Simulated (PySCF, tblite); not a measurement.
# NH₃+ (doublet): changes of charge, part 2 of 3

tblite 0.8.0 and PySCF 2.14.0. Atoms count from 0. The steps go on from the part before.

## Step 14: Single point (NH₃ (triplet)): wB97X-D3(BJ)/ma-def2-TZVP

Geometry: PBE0-D3(BJ)/def2-SVP, that of another charge or spin state.

The job: settings as JSON, then the geometry in Å.

```
{"job": {"kind": "sp", "xc": "wB97X", "basis": "ma-def2-TZVP", "d3": "d3bj", "grid": 2}, "charge": 0, "multiplicity": 3}
N      0.005122     0.002386    -0.011419
H     -0.633631    -0.808770    -0.022171
H     -0.377996     0.960883     0.012960
H      1.026983    -0.144919    -0.025222
```

Log:

```text
coarse grid: 2928 points
cycle   1  E = -56.3750046328  dE =  2.243e-02  |g| = 2.002e-01  |ddm| = 2.949e+00
cycle   2  E = -56.3906451124  dE = -1.564e-02  |g| = 1.487e-01  |ddm| = 9.166e-01
cycle   3  E = -56.3987110445  dE = -8.066e-03  |g| = 1.146e-02  |ddm| = 1.828e-01
cycle   4  E = -56.3988674957  dE = -1.565e-04  |g| = 2.967e-03  |ddm| = 1.717e-01
cycle   5  E = -56.3988859081  dE = -1.841e-05  |g| = 8.698e-04  |ddm| = 7.557e-02
cycle   6  E = -56.3988883276  dE = -2.419e-06  |g| = 2.242e-04  |ddm| = 3.042e-02
final grid: 27112 points
cycle   7  E = -56.3928001326  dE = -1.837e-05  |g| = 1.375e-03  |ddm| = 7.100e-03
cycle   8  E = -56.3928009272  dE = -7.946e-07  |g| = 8.609e-04  |ddm| = 2.132e-03
cycle   9  E = -56.3928012257  dE = -2.985e-07  |g| = 1.826e-04  |ddm| = 1.074e-03
cycle  10  E = -56.3928012673  dE = -4.166e-08  |g| = 4.264e-05  |ddm| = 6.048e-04
cycle  11  E = -56.3928012710  dE = -3.655e-09  |g| = 8.288e-06  |ddm| = 3.542e-04
converged SCF energy = -56.3928012710
```

Run time: 0.69 s. Hardware: 1 thread of Intel Xeon at 2.60GHz, shared host.

## Step 15: Changes of charge: wB97X-D3(BJ)/ma-def2-TZVP

This step combines the energies above: geometries from PBE0-D3(BJ)/def2-SVP, zero-point and thermal terms from PBE0-D3(BJ)/def2-SVP.

The job: settings as JSON, then the geometry in Å.

```
{"job": {"kind": "rx", "dirs": [-1], "geom": {"xc": "PBE0", "basis": "def2-SVP", "d3": "d3bj", "grid": 1}, "hess": 1, "level": {"xc": "wB97X", "basis": "ma-def2-TZVP", "d3": "d3bj"}}, "charge": 1, "multiplicity": 2}
N      0.005122     0.002386    -0.011419
H     -0.633631    -0.808770    -0.022171
H     -0.377996     0.960883     0.012960
H      1.026983    -0.144919    -0.025222
```

Output (the driver's rows laid out field by field):

```text
ionisation and electron attachment, wB97X-D3(BJ)/ma-def2-TZVP // PBE0-D3(BJ)/def2-SVP

row 1
  change                  reduction
  charge                  0
  multiplicity            1
  vertical_ev             9.9778
  vertical_s2             0.0
  formula                 H3N
  smiles                  N
  kept                    yes
  pieces                  1
  point_group             C3v
  adiabatic_electronic_ev 10.2355
  adiabatic_ev            10.1809
  free_energy_ev          10.1799
  s2                      0.0
  bonds_moved             0 2 1.033 1.02; 0 3 1.033 1.02; 0 1 1.033 1.02
  charge_moved            0 N -0.595; 1 H -0.135; 3 H -0.135; 2 H -0.135
  vertical_back_ev        11.098
  relaxation_parent_ev    0.8625
  relaxation_ion_ev       0.2577
  reorganisation_ev       1.1202

row 2
  change                  reduction
  charge                  0
  multiplicity            3
  vertical_ev             4.4938
  vertical_s2             2.002
  not_relaxed             yes
```

Wall time 13 s (1 thread of Intel Xeon at 2.60GHz, shared host).

Energy taken up on oxidation, or given off on reduction (eV; adiabatic with zero-point energy):

```csv
change,product,vertical,adiabatic,free energy,reorganisation,⟨S²⟩
reduction (multiplicity 1),N,9.98,10.18,10.18,1.12,0.00
reduction (multiplicity 3),–,4.49,–,–,–,–
```

On reduction to multiplicity 1 charge changes most on N0 (-0.59 e), H1 (-0.14 e), H3 (-0.14 e); the bond N0–H2 goes from 1.033 to 1.020 Å.

## Step 16: Single point (NH3+ (doublet)): wavefunction

Geometry: PBE0-D3(BJ)/def2-SVP.

The job: settings as JSON, then the geometry in Å.

```
{"job": {"kind": "sp", "xc": "CCSD(T)", "basis": "aug-cc-pVTZ", "grid": 2}, "charge": 1, "multiplicity": 2}
N      0.005122     0.002386    -0.011419
H     -0.633631    -0.808770    -0.022171
H     -0.377996     0.960883     0.012960
H      1.026983    -0.144919    -0.025222
```

Method: wavefunction single point, frozen core, gas phase.

Log:

```text
final grid: 27112 points
cycle   1  E = -55.8283805514  dE =  1.473e-01  |g| = 3.477e-01  |ddm| = 2.294e+00
cycle   2  E = -55.8925792214  dE = -6.420e-02  |g| = 1.636e-01  |ddm| = 7.016e-01
cycle   3  E = -55.9016844807  dE = -9.105e-03  |g| = 2.876e-02  |ddm| = 2.313e-01
cycle   4  E = -55.9025114494  dE = -8.270e-04  |g| = 1.148e-02  |ddm| = 7.008e-02
cycle   5  E = -55.9026981147  dE = -1.867e-04  |g| = 4.726e-03  |ddm| = 3.807e-02
cycle   6  E = -55.9027379920  dE = -3.988e-05  |g| = 1.126e-03  |ddm| = 2.270e-02
cycle   7  E = -55.9027401805  dE = -2.188e-06  |g| = 1.946e-04  |ddm| = 5.094e-03
cycle   8  E = -55.9027402298  dE = -4.934e-08  |g| = 2.275e-05  |ddm| = 8.665e-04
cycle   9  E = -55.9027402303  dE = -4.692e-10  |g| = 2.989e-06  |ddm| = 8.474e-05
converged SCF energy = -55.9027402303
E(HF, exact integrals) = -55.9027323129
E(MP2) = -56.0836900820
E(CCSD) = -56.1025387688
E(CCSD(T)) = -56.1074609631
T1 diagnostic = 0.0108
```

Run time: 55 s. Hardware: 1 thread of Intel Xeon at 2.60GHz, shared host; peak memory 8 GiB.

## Step 17: Single point (NH3): wavefunction

Geometry: PBE0-D3(BJ)/def2-SVP, that of another charge or spin state.

The job: settings as JSON, then the geometry in Å.

```
{"job": {"kind": "sp", "xc": "CCSD(T)", "basis": "aug-cc-pVTZ", "grid": 2}, "charge": 0, "multiplicity": 1}
N      0.005122     0.002386    -0.011419
H     -0.633631    -0.808770    -0.022171
H     -0.377996     0.960883     0.012960
H      1.026983    -0.144919    -0.025222
```

Method: wavefunction single point, frozen core, gas phase.

Log:

```text
final grid: 27112 points
cycle   1  E = -56.1976256608  dE = -2.219e-01  |g| = 1.959e-01  |ddm| = 3.163e+00
cycle   2  E = -56.2058711815  dE = -8.246e-03  |g| = 7.344e-02  |ddm| = 4.018e-01
cycle   3  E = -56.2069285196  dE = -1.057e-03  |g| = 2.471e-02  |ddm| = 1.229e-01
cycle   4  E = -56.2070785227  dE = -1.500e-04  |g| = 2.603e-03  |ddm| = 3.312e-02
cycle   5  E = -56.2070819351  dE = -3.412e-06  |g| = 3.253e-04  |ddm| = 4.237e-03
cycle   6  E = -56.2070819867  dE = -5.163e-08  |g| = 4.157e-05  |ddm| = 6.676e-04
cycle   7  E = -56.2070819879  dE = -1.221e-09  |g| = 1.009e-05  |ddm| = 1.265e-04
converged SCF energy = -56.2070819879
E(HF, exact integrals) = -56.2070850276
E(MP2) = -56.4491150543
E(CCSD) = -56.4601374765
E(CCSD(T)) = -56.4686768761
T1 diagnostic = 0.0081
```

It took 13 s on 1 thread of Intel Xeon at 2.60GHz, shared host; peak memory 1.1 GiB.

## Step 18: Single point (NH₃+ (doublet)): wavefunction

Geometry: PBE0-D3(BJ)/def2-SVP, that of another charge or spin state.

The job: settings as JSON, then the geometry in Å.

```
{"job": {"kind": "sp", "xc": "CCSD(T)", "basis": "aug-cc-pVTZ", "grid": 2}, "charge": 1, "multiplicity": 2}
N      0.008322     0.010567    -0.152591
H     -0.564348    -0.740792     0.231541
H     -0.333119     0.862632     0.291726
H      0.940667    -0.138419     0.232860
```

With the program's defaults for keys left out, this is: wavefunction single point, frozen core, gas phase.

Log:

```text
final grid: 27112 points
cycle   1  E = -55.7942969099  dE =  2.405e-01  |g| = 3.534e-01  |ddm| = 2.294e+00
cycle   2  E = -55.8606707799  dE = -6.637e-02  |g| = 1.631e-01  |ddm| = 7.675e-01
cycle   3  E = -55.8698418110  dE = -9.171e-03  |g| = 3.041e-02  |ddm| = 2.349e-01
cycle   4  E = -55.8707527346  dE = -9.109e-04  |g| = 1.157e-02  |ddm| = 7.036e-02
cycle   5  E = -55.8709408933  dE = -1.882e-04  |g| = 5.369e-03  |ddm| = 3.329e-02
cycle   6  E = -55.8709927326  dE = -5.184e-05  |g| = 1.872e-03  |ddm| = 2.316e-02
cycle   7  E = -55.8709991980  dE = -6.465e-06  |g| = 4.906e-04  |ddm| = 8.879e-03
cycle   8  E = -55.8709995977  dE = -3.996e-07  |g| = 9.279e-05  |ddm| = 2.429e-03
cycle   9  E = -55.8709996076  dE = -9.936e-09  |g| = 2.302e-05  |ddm| = 2.654e-04
converged SCF energy = -55.8709996076
E(HF, exact integrals) = -55.8709927337
E(MP2) = -56.0534234113
E(CCSD) = -56.0716157527
E(CCSD(T)) = -56.0766513367
T1 diagnostic = 0.0102
```

Run time: 55 s. Hardware: 1 thread of Intel Xeon at 2.60GHz, shared host; peak memory 8 GiB.

## Step 19: Single point (NH₃, N): wavefunction

Geometry: PBE0-D3(BJ)/def2-SVP.

The job: settings as JSON, then the geometry in Å.

```
{"job": {"kind": "sp", "xc": "CCSD(T)", "basis": "aug-cc-pVTZ", "grid": 2}, "charge": 0, "multiplicity": 1}
N      0.008322     0.010567    -0.152591
H     -0.564348    -0.740792     0.231541
H     -0.333119     0.862632     0.291726
H      0.940667    -0.138419     0.232860
```

Method: wavefunction single point, frozen core, gas phase.

Log:

```text
final grid: 27112 points
cycle   1  E = -56.2059525842  dE = -1.711e-01  |g| = 2.325e-01  |ddm| = 3.144e+00
cycle   2  E = -56.2181443988  dE = -1.219e-02  |g| = 7.803e-02  |ddm| = 4.246e-01
cycle   3  E = -56.2193262960  dE = -1.182e-03  |g| = 2.449e-02  |ddm| = 1.231e-01
cycle   4  E = -56.2194849430  dE = -1.586e-04  |g| = 5.560e-03  |ddm| = 3.486e-02
cycle   5  E = -56.2195007505  dE = -1.581e-05  |g| = 1.193e-03  |ddm| = 1.023e-02
cycle   6  E = -56.2195021489  dE = -1.398e-06  |g| = 3.123e-04  |ddm| = 3.204e-03
cycle   7  E = -56.2195022530  dE = -1.042e-07  |g| = 5.263e-05  |ddm| = 1.172e-03
cycle   8  E = -56.2195022553  dE = -2.282e-09  |g| = 4.879e-06  |ddm| = 1.652e-04
converged SCF energy = -56.2195022553
E(HF, exact integrals) = -56.2195015412
E(MP2) = -56.4603499197
E(CCSD) = -56.4720341203
E(CCSD(T)) = -56.4804693146
T1 diagnostic = 0.0084
```

Run time: 13 s. Hardware: 1 thread of Intel Xeon at 2.60GHz, shared host; peak memory 1.1 GiB.

## Step 20: Single point (NH3 (triplet)): wavefunction

Geometry: PBE0-D3(BJ)/def2-SVP, that of another charge or spin state.

The job: settings as JSON, then the geometry in Å.

```
{"job": {"kind": "sp", "xc": "CCSD(T)", "basis": "aug-cc-pVTZ", "grid": 2}, "charge": 0, "multiplicity": 3}
N      0.005122     0.002386    -0.011419
H     -0.633631    -0.808770    -0.022171
H     -0.377996     0.960883     0.012960
H      1.026983    -0.144919    -0.025222
```

With the program's defaults for keys left out, this is: wavefunction single point, frozen core, gas phase.

Log:

```text
final grid: 27112 points
cycle   1  E = -55.9779133548  dE = -2.216e-03  |g| = 3.284e-01  |ddm| = 9.572e+00
cycle   2  E = -56.0444570919  dE = -6.654e-02  |g| = 1.662e-01  |ddm| = 7.636e+00
cycle   3  E = -56.0553342195  dE = -1.088e-02  |g| = 2.974e-02  |ddm| = 9.008e-01
cycle   4  E = -56.0568669146  dE = -1.533e-03  |g| = 1.128e-02  |ddm| = 6.852e-01
cycle   5  E = -56.0571548943  dE = -2.880e-04  |g| = 3.689e-03  |ddm| = 2.155e-01
cycle   6  E = -56.0571822147  dE = -2.732e-05  |g| = 8.166e-04  |ddm| = 3.748e-02
cycle   7  E = -56.0571833532  dE = -1.139e-06  |g| = 2.510e-04  |ddm| = 7.408e-03
cycle   8  E = -56.0571835227  dE = -1.695e-07  |g| = 6.676e-05  |ddm| = 3.257e-03
cycle   9  E = -56.0571835415  dE = -1.878e-08  |g| = 1.920e-05  |ddm| = 4.676e-04
cycle  10  E = -56.0571835432  dE = -1.766e-09  |g| = 2.582e-06  |ddm| = 1.805e-04
converged SCF energy = -56.0571835432
E(HF, exact integrals) = -56.0571863599
E(MP2) = -56.2527169852
E(CCSD) = -56.2720002660
E(CCSD(T)) = -56.2785053194
T1 diagnostic = 0.0320
```

Wall time 65 s (1 thread of Intel Xeon at 2.60GHz, shared host); peak memory 7.9 GiB.

## Step 21: Changes of charge: CCSD(T)/aug-cc-pVTZ

This step combines the energies above: geometries from PBE0-D3(BJ)/def2-SVP, zero-point and thermal terms from PBE0-D3(BJ)/def2-SVP.

The job: settings as JSON, then the geometry in Å.

```
{"job": {"kind": "rx", "dirs": [-1], "geom": {"xc": "PBE0", "basis": "def2-SVP", "d3": "d3bj", "grid": 1}, "hess": 1, "level": {"xc": "CCSD(T)", "basis": "aug-cc-pVTZ"}}, "charge": 1, "multiplicity": 2}
N      0.005122     0.002386    -0.011419
H     -0.633631    -0.808770    -0.022171
H     -0.377996     0.960883     0.012960
H      1.026983    -0.144919    -0.025222
```

Output (the driver's rows laid out field by field):

```text
ionisation and electron attachment, CCSD(T)/aug-cc-pVTZ // PBE0-D3(BJ)/def2-SVP

row 1
  change                  reduction
  charge                  0
  multiplicity            1
  vertical_ev             9.8292
  vertical_s2             0.0
  formula                 H3N
  smiles                  N
  kept                    yes
  pieces                  1
  point_group             C3v
  adiabatic_electronic_ev 10.1501
  adiabatic_ev            10.0955
  free_energy_ev          10.0945
  s2                      0.0
  bonds_moved             0 2 1.033 1.02; 0 3 1.033 1.02; 0 1 1.033 1.02
  charge_moved            0 N -0.589; 1 H -0.137; 3 H -0.137; 2 H -0.137
  vertical_back_ev        10.9884
  relaxation_parent_ev    0.8384
  relaxation_ion_ev       0.3209
  reorganisation_ev       1.1593

row 2
  change                  reduction
  charge                  0
  multiplicity            3
  vertical_ev             4.6544
  vertical_s2             2.009
```

Wall time 3.3 min (1 thread of Intel Xeon at 2.60GHz, shared host); peak memory 7.9 GiB.

Energy taken up on oxidation, or given off on reduction (eV; adiabatic with zero-point energy):

| change | product | vertical | adiabatic | free energy | reorganisation | ⟨S²⟩ |
| --- | --- | --- | --- | --- | --- | --- |
| reduction (multiplicity 1) | N | 9.83 | 10.10 | 10.09 | 1.16 | 0.00 |
| reduction (multiplicity 3) | – | 4.65 | – | – | – | – |

On reduction to multiplicity 1 charge changes most on N0 (-0.59 e), H1 (-0.14 e), H3 (-0.14 e); the bond N0–H2 goes from 1.033 to 1.020 Å.

## Step 22: Single point (NH₃+ (doublet)): wavefunction

Geometry: PBE0-D3(BJ)/def2-SVP.

The job: settings as JSON, then the geometry in Å.

```
{"job": {"kind": "sp", "xc": "MP2", "basis": "aug-cc-pVTZ", "grid": 2}, "charge": 1, "multiplicity": 2}
N      0.005122     0.002386    -0.011419
H     -0.633631    -0.808770    -0.022171
H     -0.377996     0.960883     0.012960
H      1.026983    -0.144919    -0.025222
```

Level: wavefunction single point, frozen core, gas phase.

Log:

```text
final grid: 27112 points
cycle   1  E = -55.8283805514  dE =  1.473e-01  |g| = 3.477e-01  |ddm| = 2.294e+00
cycle   2  E = -55.8925792214  dE = -6.420e-02  |g| = 1.636e-01  |ddm| = 7.016e-01
cycle   3  E = -55.9016844807  dE = -9.105e-03  |g| = 2.876e-02  |ddm| = 2.313e-01
cycle   4  E = -55.9025114494  dE = -8.270e-04  |g| = 1.148e-02  |ddm| = 7.008e-02
cycle   5  E = -55.9026981147  dE = -1.867e-04  |g| = 4.726e-03  |ddm| = 3.807e-02
cycle   6  E = -55.9027379920  dE = -3.988e-05  |g| = 1.126e-03  |ddm| = 2.270e-02
cycle   7  E = -55.9027401805  dE = -2.188e-06  |g| = 1.946e-04  |ddm| = 5.094e-03
cycle   8  E = -55.9027402298  dE = -4.934e-08  |g| = 2.275e-05  |ddm| = 8.665e-04
cycle   9  E = -55.9027402303  dE = -4.692e-10  |g| = 2.989e-06  |ddm| = 8.474e-05
converged SCF energy = -55.9027402303
E(HF, exact integrals) = -55.9027323129
E(MP2) = -56.0836900945
```

It took 2.4 s on 1 thread of Intel Xeon at 2.60GHz, shared host.

## Step 23: Single point (NH3): wavefunction

Geometry: PBE0-D3(BJ)/def2-SVP, that of another charge or spin state.

The job: settings as JSON, then the geometry in Å.

```
{"job": {"kind": "sp", "xc": "MP2", "basis": "aug-cc-pVTZ", "grid": 2}, "charge": 0, "multiplicity": 1}
N      0.005122     0.002386    -0.011419
H     -0.633631    -0.808770    -0.022171
H     -0.377996     0.960883     0.012960
H      1.026983    -0.144919    -0.025222
```

With the program's defaults for keys left out, this is: wavefunction single point, frozen core, gas phase.

Log:

```text
final grid: 27112 points
cycle   1  E = -56.1976256608  dE = -2.219e-01  |g| = 1.959e-01  |ddm| = 3.163e+00
cycle   2  E = -56.2058711815  dE = -8.246e-03  |g| = 7.344e-02  |ddm| = 4.018e-01
cycle   3  E = -56.2069285196  dE = -1.057e-03  |g| = 2.471e-02  |ddm| = 1.229e-01
cycle   4  E = -56.2070785227  dE = -1.500e-04  |g| = 2.603e-03  |ddm| = 3.312e-02
cycle   5  E = -56.2070819351  dE = -3.412e-06  |g| = 3.253e-04  |ddm| = 4.237e-03
cycle   6  E = -56.2070819867  dE = -5.163e-08  |g| = 4.157e-05  |ddm| = 6.676e-04
cycle   7  E = -56.2070819879  dE = -1.221e-09  |g| = 1.009e-05  |ddm| = 1.265e-04
converged SCF energy = -56.2070819879
E(HF, exact integrals) = -56.2070850276
E(MP2) = -56.4491150676
```

Run time: 1.3 s. Hardware: 1 thread of Intel Xeon at 2.60GHz, shared host.

## Step 24: Single point (NH₃+ (doublet)): wavefunction

Geometry: PBE0-D3(BJ)/def2-SVP, that of another charge or spin state.

The job: settings as JSON, then the geometry in Å.

```
{"job": {"kind": "sp", "xc": "MP2", "basis": "aug-cc-pVTZ", "grid": 2}, "charge": 1, "multiplicity": 2}
N      0.008322     0.010567    -0.152591
H     -0.564348    -0.740792     0.231541
H     -0.333119     0.862632     0.291726
H      0.940667    -0.138419     0.232860
```

With the program's defaults for keys left out, this is: wavefunction single point, frozen core, gas phase.

Log:

```text
final grid: 27112 points
cycle   1  E = -55.7942969099  dE =  2.405e-01  |g| = 3.534e-01  |ddm| = 2.294e+00
cycle   2  E = -55.8606707799  dE = -6.637e-02  |g| = 1.631e-01  |ddm| = 7.675e-01
cycle   3  E = -55.8698418110  dE = -9.171e-03  |g| = 3.041e-02  |ddm| = 2.349e-01
cycle   4  E = -55.8707527346  dE = -9.109e-04  |g| = 1.157e-02  |ddm| = 7.036e-02
cycle   5  E = -55.8709408933  dE = -1.882e-04  |g| = 5.369e-03  |ddm| = 3.329e-02
cycle   6  E = -55.8709927326  dE = -5.184e-05  |g| = 1.872e-03  |ddm| = 2.316e-02
cycle   7  E = -55.8709991980  dE = -6.465e-06  |g| = 4.906e-04  |ddm| = 8.879e-03
cycle   8  E = -55.8709995977  dE = -3.996e-07  |g| = 9.279e-05  |ddm| = 2.429e-03
cycle   9  E = -55.8709996076  dE = -9.936e-09  |g| = 2.302e-05  |ddm| = 2.654e-04
converged SCF energy = -55.8709996076
E(HF, exact integrals) = -55.8709927337
E(MP2) = -56.0534234059
```

Run time: 2.4 s. Hardware: 1 thread of Intel Xeon at 2.60GHz, shared host.

## Step 25: Single point (NH3, N): wavefunction

Geometry: PBE0-D3(BJ)/def2-SVP.

The job: settings as JSON, then the geometry in Å.

```
{"job": {"kind": "sp", "xc": "MP2", "basis": "aug-cc-pVTZ", "grid": 2}, "charge": 0, "multiplicity": 1}
N      0.008322     0.010567    -0.152591
H     -0.564348    -0.740792     0.231541
H     -0.333119     0.862632     0.291726
H      0.940667    -0.138419     0.232860
```

Level: wavefunction single point, frozen core, gas phase.

Log:

```text
final grid: 27112 points
cycle   1  E = -56.2059525842  dE = -1.711e-01  |g| = 2.325e-01  |ddm| = 3.144e+00
cycle   2  E = -56.2181443988  dE = -1.219e-02  |g| = 7.803e-02  |ddm| = 4.246e-01
cycle   3  E = -56.2193262960  dE = -1.182e-03  |g| = 2.449e-02  |ddm| = 1.231e-01
cycle   4  E = -56.2194849430  dE = -1.586e-04  |g| = 5.560e-03  |ddm| = 3.486e-02
cycle   5  E = -56.2195007505  dE = -1.581e-05  |g| = 1.193e-03  |ddm| = 1.023e-02
cycle   6  E = -56.2195021489  dE = -1.398e-06  |g| = 3.123e-04  |ddm| = 3.204e-03
cycle   7  E = -56.2195022530  dE = -1.042e-07  |g| = 5.263e-05  |ddm| = 1.172e-03
cycle   8  E = -56.2195022553  dE = -2.282e-09  |g| = 4.879e-06  |ddm| = 1.652e-04
converged SCF energy = -56.2195022553
E(HF, exact integrals) = -56.2195015412
E(MP2) = -56.4603499246
```

Run time: 1.3 s. Hardware: 1 thread of Intel Xeon at 2.60GHz, shared host.

## Step 26: Single point (NH3 (triplet)): wavefunction

Geometry: PBE0-D3(BJ)/def2-SVP, that of another charge or spin state.

The job: settings as JSON, then the geometry in Å.

```
{"job": {"kind": "sp", "xc": "MP2", "basis": "aug-cc-pVTZ", "grid": 2}, "charge": 0, "multiplicity": 3}
N      0.005122     0.002386    -0.011419
H     -0.633631    -0.808770    -0.022171
H     -0.377996     0.960883     0.012960
H      1.026983    -0.144919    -0.025222
```

With the program's defaults for keys left out, this is: wavefunction single point, frozen core, gas phase.

Log:

```text
final grid: 27112 points
cycle   1  E = -55.9779133548  dE = -2.216e-03  |g| = 3.284e-01  |ddm| = 9.572e+00
cycle   2  E = -56.0444570919  dE = -6.654e-02  |g| = 1.662e-01  |ddm| = 7.636e+00
cycle   3  E = -56.0553342195  dE = -1.088e-02  |g| = 2.974e-02  |ddm| = 9.008e-01
cycle   4  E = -56.0568669146  dE = -1.533e-03  |g| = 1.128e-02  |ddm| = 6.852e-01
cycle   5  E = -56.0571548943  dE = -2.880e-04  |g| = 3.689e-03  |ddm| = 2.155e-01
cycle   6  E = -56.0571822147  dE = -2.732e-05  |g| = 8.166e-04  |ddm| = 3.748e-02
cycle   7  E = -56.0571833532  dE = -1.139e-06  |g| = 2.510e-04  |ddm| = 7.408e-03
cycle   8  E = -56.0571835227  dE = -1.695e-07  |g| = 6.676e-05  |ddm| = 3.257e-03
cycle   9  E = -56.0571835415  dE = -1.878e-08  |g| = 1.920e-05  |ddm| = 4.676e-04
cycle  10  E = -56.0571835432  dE = -1.766e-09  |g| = 2.582e-06  |ddm| = 1.805e-04
converged SCF energy = -56.0571835432
E(HF, exact integrals) = -56.0571863599
E(MP2) = -56.2527169316
```

Wall time 2.6 s (1 thread of Intel Xeon at 2.60GHz, shared host).

## Step 27: Changes of charge: MP2/aug-cc-pVTZ

This step combines the energies above: geometries from PBE0-D3(BJ)/def2-SVP, zero-point and thermal terms from PBE0-D3(BJ)/def2-SVP.

The job: settings as JSON, then the geometry in Å.

```
{"job": {"kind": "rx", "dirs": [-1], "geom": {"xc": "PBE0", "basis": "def2-SVP", "d3": "d3bj", "grid": 1}, "hess": 1, "level": {"xc": "MP2", "basis": "aug-cc-pVTZ"}}, "charge": 1, "multiplicity": 2}
N      0.005122     0.002386    -0.011419
H     -0.633631    -0.808770    -0.022171
H     -0.377996     0.960883     0.012960
H      1.026983    -0.144919    -0.025222
```

Output (the driver's rows laid out field by field):

```text
ionisation and electron attachment, MP2/aug-cc-pVTZ // PBE0-D3(BJ)/def2-SVP

row 1
  change                  reduction
  charge                  0
  multiplicity            1
  vertical_ev             9.9437
  vertical_s2             0.0
  formula                 H3N
  smiles                  N
  kept                    yes
  pieces                  1
  point_group             C3v
  adiabatic_electronic_ev 10.2494
  adiabatic_ev            10.1948
  free_energy_ev          10.1939
  s2                      0.0
  bonds_moved             0 2 1.033 1.02; 0 3 1.033 1.02; 0 1 1.033 1.02
  charge_moved            0 N -0.589; 1 H -0.137; 3 H -0.137; 2 H -0.137
  vertical_back_ev        11.073
  relaxation_parent_ev    0.8236
  relaxation_ion_ev       0.3057
  reorganisation_ev       1.1293

row 2
  change                  reduction
  charge                  0
  multiplicity            3
  vertical_ev             4.5995
  vertical_s2             2.009
```

Run time: 10 s. Hardware: 1 thread of Intel Xeon at 2.60GHz, shared host.

Energy taken up on oxidation, or given off on reduction (eV; adiabatic with zero-point energy):

```csv
change,product,vertical,adiabatic,free energy,reorganisation,⟨S²⟩
reduction (multiplicity 1),N,9.94,10.19,10.19,1.13,0.00
reduction (multiplicity 3),–,4.60,–,–,–,–
```

On reduction to multiplicity 1 charge changes most on N0 (-0.59 e), H1 (-0.14 e), H3 (-0.14 e); the bond N0–H2 goes from 1.033 to 1.020 Å.

(Part 2 of 3 ends here.)
